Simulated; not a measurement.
# Molecular dynamics of ClH₄NSi

Input file:

```yaml
crystal:
  periodic: [false, false, false]
  atoms:
    - { symbol: Si, position_ang: [0.319701, 0.128481, -0.256204] }
    - { symbol: "N", position_ang: [0.924998, -0.067724, 1.493124] }
    - { symbol: H, position_ang: [0.458999, -0.578004, 2.263766] }
    - { symbol: H, position_ang: [1.498246, 0.704334, 1.855907] }
    - { symbol: H, position_ang: [1.735167, -0.411253, 0.420746] }
    - { symbol: Cl, position_ang: [-0.936612, 1.80643, -0.382976] }
    - { symbol: H, position_ang: [-0.642399, -1.035563, -0.231461] }
basis:
  gaussian: { orbitals: "6-31G*" }
hamiltonian:
  xc: lda
md:
  timestep: 0.5
  n_steps: 200
  ensemble: nve
  temperature: 300.0
  initial_velocities: maxwell_boltzmann
  seed: 9408
```

Run as:

```bash
$ dft run input.yaml --threads 1 --pin off --max-ram 2048MiB --backend cpu --events-out ev --progress --plain --runs-dir out
```

It starts at the highest image of a converged band. Of that band: A structure lower than the last end lies on the path between it and the top, so the climb from that side starts below the end, which may itself be a saddle point or a shallow side well. Neighbouring images differ by up to 1.2 eV, so the band resolves the path poorly. A vibrational analysis at the climbing image gives one clearly imaginary mode, 1347i cm⁻¹: a first-order saddle point.

Output, in part (one step line in 3, the closing report, with atoms numbered from 0):

```
md step     0: t =     0.00 fs  T =   300.0 K  F+E_penalty+E_count = -21868.57273045 eV  E_kin = 0.193890 eV  conserved = -21868.37884045 eV  (26 SCF iters)
md step     3: t =     1.50 fs  T =   216.2 K  F+E_penalty+E_count = -21868.51741830 eV  E_kin = 0.139760 eV  conserved = -21868.37765839 eV  (30 SCF iters)
md step     6: t =     3.00 fs  T =   167.3 K  F+E_penalty+E_count = -21868.48547224 eV  E_kin = 0.108122 eV  conserved = -21868.37735025 eV  (30 SCF iters)
md step     9: t =     4.50 fs  T =   206.4 K  F+E_penalty+E_count = -21868.51191059 eV  E_kin = 0.133399 eV  conserved = -21868.37851144 eV  (30 SCF iters)
md step    12: t =     6.00 fs  T =   150.8 K  F+E_penalty+E_count = -21868.47514670 eV  E_kin = 0.097483 eV  conserved = -21868.37766326 eV  (30 SCF iters)
md step    15: t =     7.50 fs  T =   122.8 K  F+E_penalty+E_count = -21868.45654895 eV  E_kin = 0.079390 eV  conserved = -21868.37715870 eV  (30 SCF iters)
md step    18: t =     9.00 fs  T =   214.1 K  F+E_penalty+E_count = -21868.51634759 eV  E_kin = 0.138351 eV  conserved = -21868.37799624 eV  (29 SCF iters)
md step    21: t =    10.50 fs  T =   280.4 K  F+E_penalty+E_count = -21868.55952472 eV  E_kin = 0.181254 eV  conserved = -21868.37827078 eV  (29 SCF iters)
md step    24: t =    12.00 fs  T =   304.7 K  F+E_penalty+E_count = -21868.57389382 eV  E_kin = 0.196928 eV  conserved = -21868.37696626 eV  (29 SCF iters)
md step    27: t =    13.50 fs  T =   494.7 K  F+E_penalty+E_count = -21868.69787014 eV  E_kin = 0.319744 eV  conserved = -21868.37812636 eV  (29 SCF iters)
md step    30: t =    15.00 fs  T =   717.9 K  F+E_penalty+E_count = -21868.84220759 eV  E_kin = 0.463964 eV  conserved = -21868.37824350 eV  (28 SCF iters)
md step    33: t =    16.50 fs  T =   995.8 K  F+E_penalty+E_count = -21869.02099313 eV  E_kin = 0.643581 eV  conserved = -21868.37741228 eV  (27 SCF iters)
md step    36: t =    18.00 fs  T =  1387.0 K  F+E_penalty+E_count = -21869.27676582 eV  E_kin = 0.896411 eV  conserved = -21868.38035482 eV  (27 SCF iters)
md step    39: t =    19.50 fs  T =  1465.1 K  F+E_penalty+E_count = -21869.32650827 eV  E_kin = 0.946874 eV  conserved = -21868.37963392 eV  (29 SCF iters)
md step    42: t =    21.00 fs  T =  1337.1 K  F+E_penalty+E_count = -21869.24187552 eV  E_kin = 0.864179 eV  conserved = -21868.37769687 eV  (28 SCF iters)
md step    45: t =    22.50 fs  T =  1388.5 K  F+E_penalty+E_count = -21869.27495548 eV  E_kin = 0.897399 eV  conserved = -21868.37755639 eV  (28 SCF iters)
md step    48: t =    24.00 fs  T =  1633.4 K  F+E_penalty+E_count = -21869.43560275 eV  E_kin = 1.055657 eV  conserved = -21868.37994538 eV  (27 SCF iters)
md step    51: t =    25.50 fs  T =  1654.6 K  F+E_penalty+E_count = -21869.44888856 eV  E_kin = 1.069340 eV  conserved = -21868.37954869 eV  (27 SCF iters)
md step    54: t =    27.00 fs  T =  1580.8 K  F+E_penalty+E_count = -21869.39869782 eV  E_kin = 1.021679 eV  conserved = -21868.37701850 eV  (26 SCF iters)
md step    57: t =    28.50 fs  T =  1749.8 K  F+E_penalty+E_count = -21869.51125536 eV  E_kin = 1.130910 eV  conserved = -21868.38034557 eV  (27 SCF iters)
md step    60: t =    30.00 fs  T =  1691.2 K  F+E_penalty+E_count = -21869.47223063 eV  E_kin = 1.093039 eV  conserved = -21868.37919153 eV  (27 SCF iters)
md step    63: t =    31.50 fs  T =  1516.5 K  F+E_penalty+E_count = -21869.35785789 eV  E_kin = 0.980137 eV  conserved = -21868.37772064 eV  (27 SCF iters)
md step    66: t =    33.00 fs  T =  1491.8 K  F+E_penalty+E_count = -21869.34254993 eV  E_kin = 0.964168 eV  conserved = -21868.37838160 eV  (27 SCF iters)
md step    69: t =    34.50 fs  T =  1471.2 K  F+E_penalty+E_count = -21869.33107055 eV  E_kin = 0.950818 eV  conserved = -21868.38025246 eV  (28 SCF iters)
md step    72: t =    36.00 fs  T =  1257.6 K  F+E_penalty+E_count = -21869.18920208 eV  E_kin = 0.812772 eV  conserved = -21868.37643057 eV  (28 SCF iters)
md step    75: t =    37.50 fs  T =  1402.6 K  F+E_penalty+E_count = -21869.28615724 eV  E_kin = 0.906530 eV  conserved = -21868.37962720 eV  (27 SCF iters)
md step    78: t =    39.00 fs  T =  1475.1 K  F+E_penalty+E_count = -21869.33402906 eV  E_kin = 0.953381 eV  conserved = -21868.38064800 eV  (27 SCF iters)
md step    81: t =    40.50 fs  T =  1193.6 K  F+E_penalty+E_count = -21869.14898363 eV  E_kin = 0.771434 eV  conserved = -21868.37755007 eV  (27 SCF iters)
md step    84: t =    42.00 fs  T =  1071.0 K  F+E_penalty+E_count = -21869.06999492 eV  E_kin = 0.692204 eV  conserved = -21868.37779108 eV  (28 SCF iters)
md step    87: t =    43.50 fs  T =  1079.9 K  F+E_penalty+E_count = -21869.07822313 eV  E_kin = 0.697928 eV  conserved = -21868.38029534 eV  (29 SCF iters)
md step    90: t =    45.00 fs  T =   829.1 K  F+E_penalty+E_count = -21868.91379699 eV  E_kin = 0.535818 eV  conserved = -21868.37797948 eV  (29 SCF iters)
md step    93: t =    46.50 fs  T =   804.3 K  F+E_penalty+E_count = -21868.89658717 eV  E_kin = 0.519802 eV  conserved = -21868.37678558 eV  (29 SCF iters)
md step    96: t =    48.00 fs  T =  1126.9 K  F+E_penalty+E_count = -21869.10935049 eV  E_kin = 0.728311 eV  conserved = -21868.38103935 eV  (28 SCF iters)
md step    99: t =    49.50 fs  T =  1097.5 K  F+E_penalty+E_count = -21869.08759739 eV  E_kin = 0.709327 eV  conserved = -21868.37827061 eV  (29 SCF iters)
md step   102: t =    51.00 fs  T =  1049.8 K  F+E_penalty+E_count = -21869.05658933 eV  E_kin = 0.678481 eV  conserved = -21868.37810857 eV  (29 SCF iters)
md step   105: t =    52.50 fs  T =  1055.7 K  F+E_penalty+E_count = -21869.06195291 eV  E_kin = 0.682296 eV  conserved = -21868.37965722 eV  (29 SCF iters)
md step   108: t =    54.00 fs  T =   821.9 K  F+E_penalty+E_count = -21868.91120840 eV  E_kin = 0.531187 eV  conserved = -21868.38002155 eV  (30 SCF iters)
md step   111: t =    55.50 fs  T =   464.7 K  F+E_penalty+E_count = -21868.67567764 eV  E_kin = 0.300331 eV  conserved = -21868.37534639 eV  (30 SCF iters)
md step   114: t =    57.00 fs  T =   632.4 K  F+E_penalty+E_count = -21868.78858718 eV  E_kin = 0.408709 eV  conserved = -21868.37987824 eV  (30 SCF iters)
md step   117: t =    58.50 fs  T =   724.7 K  F+E_penalty+E_count = -21868.84734872 eV  E_kin = 0.468359 eV  conserved = -21868.37898981 eV  (29 SCF iters)
md step   120: t =    60.00 fs  T =   714.4 K  F+E_penalty+E_count = -21868.83913201 eV  E_kin = 0.461685 eV  conserved = -21868.37744746 eV  (30 SCF iters)
md step   123: t =    61.50 fs  T =   866.7 K  F+E_penalty+E_count = -21868.93881171 eV  E_kin = 0.560158 eV  conserved = -21868.37865340 eV  (29 SCF iters)
md step   126: t =    63.00 fs  T =   972.2 K  F+E_penalty+E_count = -21869.00841840 eV  E_kin = 0.628321 eV  conserved = -21868.38009705 eV  (29 SCF iters)
md step   129: t =    64.50 fs  T =   805.4 K  F+E_penalty+E_count = -21868.89854083 eV  E_kin = 0.520556 eV  conserved = -21868.37798521 eV  (29 SCF iters)
md step   132: t =    66.00 fs  T =   799.5 K  F+E_penalty+E_count = -21868.89358443 eV  E_kin = 0.516713 eV  conserved = -21868.37687134 eV  (29 SCF iters)
md step   135: t =    67.50 fs  T =  1067.4 K  F+E_penalty+E_count = -21869.07047222 eV  E_kin = 0.689867 eV  conserved = -21868.38060511 eV  (29 SCF iters)
md step   138: t =    69.00 fs  T =  1064.5 K  F+E_penalty+E_count = -21869.06583521 eV  E_kin = 0.687984 eV  conserved = -21868.37785129 eV  (30 SCF iters)
md step   141: t =    70.50 fs  T =  1140.4 K  F+E_penalty+E_count = -21869.11506782 eV  E_kin = 0.737070 eV  conserved = -21868.37799740 eV  (29 SCF iters)
md step   144: t =    72.00 fs  T =  1320.1 K  F+E_penalty+E_count = -21869.23271466 eV  E_kin = 0.853160 eV  conserved = -21868.37955489 eV  (29 SCF iters)
md step   147: t =    73.50 fs  T =  1280.6 K  F+E_penalty+E_count = -21869.20798525 eV  E_kin = 0.827634 eV  conserved = -21868.38035131 eV  (29 SCF iters)
md step   150: t =    75.00 fs  T =  1036.4 K  F+E_penalty+E_count = -21869.04597455 eV  E_kin = 0.669856 eV  conserved = -21868.37611903 eV  (28 SCF iters)
md step   153: t =    76.50 fs  T =  1158.9 K  F+E_penalty+E_count = -21869.12925155 eV  E_kin = 0.748974 eV  conserved = -21868.38027713 eV  (27 SCF iters)
md step   156: t =    78.00 fs  T =  1155.4 K  F+E_penalty+E_count = -21869.12481150 eV  E_kin = 0.746705 eV  conserved = -21868.37810666 eV  (27 SCF iters)
md step   159: t =    79.50 fs  T =  1214.8 K  F+E_penalty+E_count = -21869.16252704 eV  E_kin = 0.785115 eV  conserved = -21868.37741249 eV  (27 SCF iters)
md step   162: t =    81.00 fs  T =  1491.3 K  F+E_penalty+E_count = -21869.34308335 eV  E_kin = 0.963855 eV  conserved = -21868.37922867 eV  (29 SCF iters)
md step   165: t =    82.50 fs  T =  1640.3 K  F+E_penalty+E_count = -21869.44010602 eV  E_kin = 1.060130 eV  conserved = -21868.37997644 eV  (27 SCF iters)
md step   168: t =    84.00 fs  T =  1536.2 K  F+E_penalty+E_count = -21869.37104043 eV  E_kin = 0.992829 eV  conserved = -21868.37821103 eV  (27 SCF iters)
md step   171: t =    85.50 fs  T =  1434.9 K  F+E_penalty+E_count = -21869.30658041 eV  E_kin = 0.927401 eV  conserved = -21868.37917942 eV  (27 SCF iters)
md step   174: t =    87.00 fs  T =  1253.1 K  F+E_penalty+E_count = -21869.18828464 eV  E_kin = 0.809889 eV  conserved = -21868.37839569 eV  (27 SCF iters)
md step   177: t =    88.50 fs  T =  1137.8 K  F+E_penalty+E_count = -21869.11216872 eV  E_kin = 0.735328 eV  conserved = -21868.37684045 eV  (27 SCF iters)
md step   180: t =    90.00 fs  T =  1333.2 K  F+E_penalty+E_count = -21869.24038630 eV  E_kin = 0.861652 eV  conserved = -21868.37873430 eV  (27 SCF iters)
md step   183: t =    91.50 fs  T =  1523.9 K  F+E_penalty+E_count = -21869.36454392 eV  E_kin = 0.984876 eV  conserved = -21868.37966815 eV  (27 SCF iters)
md step   186: t =    93.00 fs  T =  1501.2 K  F+E_penalty+E_count = -21869.34962222 eV  E_kin = 0.970207 eV  conserved = -21868.37941496 eV  (27 SCF iters)
md step   189: t =    94.50 fs  T =  1387.9 K  F+E_penalty+E_count = -21869.27449272 eV  E_kin = 0.896983 eV  conserved = -21868.37750988 eV  (26 SCF iters)
md step   192: t =    96.00 fs  T =  1442.4 K  F+E_penalty+E_count = -21869.31240675 eV  E_kin = 0.932239 eV  conserved = -21868.38016778 eV  (27 SCF iters)
md step   195: t =    97.50 fs  T =  1314.9 K  F+E_penalty+E_count = -21869.22854232 eV  E_kin = 0.849831 eV  conserved = -21868.37871100 eV  (27 SCF iters)
md step   198: t =    99.00 fs  T =  1195.1 K  F+E_penalty+E_count = -21869.14964926 eV  E_kin = 0.772400 eV  conserved = -21868.37724883 eV  (27 SCF iters)
md step   200: t =   100.00 fs  T =  1277.6 K  F+E_penalty+E_count = -21869.20401492 eV  E_kin = 0.825697 eV  conserved = -21868.37831832 eV  (26 SCF iters)
Total energy: -21869.20404059 eV, -803.6784250129 hartree
Atom 0 at     0.319635     0.062065    -0.486891 Å, force     1.807889    -2.252272    -2.548770 eV/Å
Atom 1 at     0.730630     0.230816     1.350399 Å, force     2.391508    -1.015695     0.877764 eV/Å
Atom 2 at    -0.215815     0.476616     1.597177 Å, force    -1.209847    -0.769185     1.710089 eV/Å
Atom 3 at     1.167460     1.155568     1.477103 Å, force     0.718571    -0.151034    -0.105669 eV/Å
Atom 4 at     1.352361    -0.564938     1.783915 Å, force    -1.826922     1.578049    -0.375706 eV/Å
Atom 5 at    -0.817757     1.704009    -0.151827 Å, force    -1.947059     2.222482     0.063485 eV/Å
Atom 6 at    -0.731222    -1.083687    -0.267729 Å, force     0.065859     0.387656     0.378806 eV/Å
Dipole moment:     0.340266    -0.139049     1.126921 e Å
```

The run went to its last step. The conserved energy stayed within 0.51 meV per atom of its start (net change 0.075 meV per atom), so the integration is sound. The kinetic energy rose, since the run started high on the potential surface and went downhill. A run of 0.1 ps of so small a system gives no equilibrium averages. The orbitals stay closed-shell, which can raise the energy where a bond breaks towards radicals; this wasn't checked here.

Between its relaxed ends the band would form N2–H5 and break Si1–H5. These pairs go: N2–H5 1.39 → 1.10 Å, Si1–H5 1.66 → 2.57 Å. In the last frame they stand as after the step (other bonds may differ from the relaxed reactants and products). It ends as one piece, ClH4NSi. Pairs count as bonded within 1.25 times the sum of covalent radii (0.12 Å more for H–H).

Last frame:

```xyz
7
Properties=species:S:1:pos:R:3
Si 0.320 0.062 -0.487
N 0.731 0.231 1.350
H -0.216 0.477 1.597
H 1.167 1.156 1.477
H 1.352 -0.565 1.784
Cl -0.818 1.704 -0.152
H -0.731 -1.084 -0.268
```

Time of the run: 3.3 min on 1 thread of Arm Neoverse V1, on a shared host, peak memory 0.1 GiB.
